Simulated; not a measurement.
Input (CCSD(T)/aug-cc-pVDZ):

Input:
```yaml
crystal:
  periodic: [false, false, false]
  atoms:
    - {symbol: O, position_ang: [1.15064415, 0.27323898, 0.38198658]}
    - {symbol: C, position_ang: [0.02389777, 0.31049500, -0.18794480]}
    - {symbol: H, position_ang: [-0.18242979, 1.19605197, -0.85698703]}
    - {symbol: C, position_ang: [-1.03824297, -0.56806862, -0.13806164]}
    - {symbol: H, position_ang: [-0.99655321, -1.47240569, 0.46326975]}
    - {symbol: H, position_ang: [-1.94009899, -0.36411639, -0.70613676]}
basis:
  gaussian:
    orbitals: aug-cc-pVDZ
total_charge: -1
magnetization: {spin_polarized: false}
correlation: {method: ccsd_t, electrons: outside_noble_gas}
output: {forces: true}
```

Output:

```
Functional definition: HF
integrals: 0.12 GiB planned
948 factors; integrals over basis functions are off by at most 7.7e-4 eV
mean field: 0.22 GiB planned
mean field evaluation 1: about -4143.4542 eV, gradient 2.4e1 eV
mean field evaluation 2: about -4143.4550 eV, gradient 2.4e1 eV
mean field evaluation 4: about -4145.0786 eV, gradient 3.1e0 eV
mean field evaluation 8: about -4145.1124 eV, gradient 1.1e-3 eV
mean field evaluation 16: about -4145.1107 eV, gradient 2.8e-1 eV
mean field -4145.11237756 eV, -152.3300702174 hartree, gradient 1.2e-6 eV, S^2 0.000000; 0 other end points of the search recorded, 0 dependent functions left out
3 core orbitals not correlated
reference -4145.11237756 eV, -152.3300702174 hartree; 9, 9 occupied and 84, 84 virtual orbitals, 948 factors
densities: 0.53 GiB planned
second order -13.52456935 eV of doubles, -0.00000000 eV of singles
coupled cluster: 0.37 GiB planned
cycle   1  -13.50651248 eV  change    1.8e-2 eV  update   1.1e-1
cycle   2  -13.88333308 eV  change   -3.8e-1 eV  update   3.9e-2
cycle   3  -14.00392580 eV  change   -1.2e-1 eV  update   2.3e-2
cycle   4  -14.01063774 eV  change   -6.7e-3 eV  update   7.6e-3
cycle   5  -14.00473001 eV  change    5.9e-3 eV  update   4.5e-3
cycle   6  -14.00424028 eV  change    4.9e-4 eV  update   1.9e-3
cycle   7  -14.00470371 eV  change   -4.6e-4 eV  update   1.1e-3
cycle   8  -14.00457012 eV  change    1.3e-4 eV  update   5.8e-4
cycle   9  -14.00441897 eV  change    1.5e-4 eV  update   2.3e-4
cycle  10  -14.00458728 eV  change   -1.7e-4 eV  update   1.1e-4
cycle  11  -14.00454327 eV  change    4.4e-5 eV  update   4.9e-5
cycle  12  -14.00451136 eV  change    3.2e-5 eV  update   1.7e-5
cycle  13  -14.00451572 eV  change   -4.4e-6 eV  update   9.0e-6
cycle  14  -14.00451240 eV  change    3.3e-6 eV  update   4.5e-6
perturbative correction -0.57187440 eV, -0.0210159967 hartree
the calculation of the forces begins
Total energy: -4159.68876437 eV, -152.8657425523 hartree
Atom 0 at     1.150644     0.273239     0.381987 Å, force     1.244733    -0.086827     0.658959 eV/Å
Atom 1 at     0.023898     0.310495    -0.187945 Å, force    -0.319876     0.696050    -0.602287 eV/Å
Atom 2 at    -0.182430     1.196052    -0.856987 Å, force    -0.037311     0.214824    -0.156126 eV/Å
Atom 3 at    -1.038243    -0.568069    -0.138062 Å, force    -0.495048    -0.514950     0.091022 eV/Å
Atom 4 at    -0.996553    -1.472406     0.463270 Å, force     0.017720    -0.435801     0.288634 eV/Å
Atom 5 at    -1.940099    -0.364116    -0.706137 Å, force    -0.410218     0.126704    -0.280201 eV/Å
Dipole moment:    -0.253901     0.047352    -0.153462 e Å
```

It need not be the lowest isomer of its formula. Whether it binds its extra electron was not tested at this geometry.
